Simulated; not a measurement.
Program: an electronic-structure code.

input.yaml

```yaml
crystal:
  periodic: [false, false, false]
  atoms:
    - { symbol: O, position_ang: [-0.706371, -0.635784, -0.257574] }
    - { symbol: Si, position_ang: [0.262225, -1.73659, 0.790879] }
    - { symbol: Si, position_ang: [0.630675, 0.518736, 0.247132] }
    - { symbol: H, position_ang: [-1.51929, -0.673815, -0.798261] }
    - { symbol: H, position_ang: [1.343518, 0.913802, -0.984154] }
    - { symbol: H, position_ang: [-0.010756, 1.613651, 1.001978] }
total_charge: 1
basis:
  gaussian: { orbitals: def2-SVP }
hamiltonian:
  xc: cam_b3lyp
  dispersion: d4
neb:
  order_check: false
  images: 7
  f_tol: 0.05
  max_iterations: 8
  initial_path: linear
  final_atoms:
    - { symbol: H, position_ang: [1.34334389, 0.9131004, -0.98452684] }
    - { symbol: H, position_ang: [-0.01100282, 1.6129605, 1.00264827] }
    - { symbol: H, position_ang: [-1.5196134, -0.67379063, -0.79813001] }
    - { symbol: Si, position_ang: [0.63087445, 0.51882103, 0.24711635] }
    - { symbol: Si, position_ang: [0.26274995, -1.73586711, 0.79067121] }
    - { symbol: O, position_ang: [-0.70635107, -0.6352242, -0.25777897] }
```

Run as:

```bash
$ dft run input.yaml --threads 1 --pin off --max-ram 2048MiB --backend cpu --events-out ev --progress --plain --runs-dir out
```

What does the program answer?

The input was rejected before any iteration.

```
Error: 6 input errors — fix all and re-run
  1. invalid value for `neb.final_atoms`: atom 0 is H but atom 0 of crystal.atoms is O — the final endpoint must list the same atoms in the same order
  2. invalid value for `neb.final_atoms`: atom 1 is H but atom 1 of crystal.atoms is Si — the final endpoint must list the same atoms in the same order
  3. invalid value for `neb.final_atoms`: atom 2 is H but atom 2 of crystal.atoms is Si — the final endpoint must list the same atoms in the same order
  4. invalid value for `neb.final_atoms`: atom 3 is Si but atom 3 of crystal.atoms is H — the final endpoint must list the same atoms in the same order
  5. invalid value for `neb.final_atoms`: atom 4 is Si but atom 4 of crystal.atoms is H — the final endpoint must list the same atoms in the same order
  6. invalid value for `neb.final_atoms`: atom 5 is O but atom 5 of crystal.atoms is H — the final endpoint must list the same atoms in the same order
```

The CAM-B3LYP-D4/def2-SVP path search behind this (6 atoms in its input) lasted 0.03 s of wall time on one thread of Arm Neoverse V1. The host was shared, so the time is rough. The program was a development build.
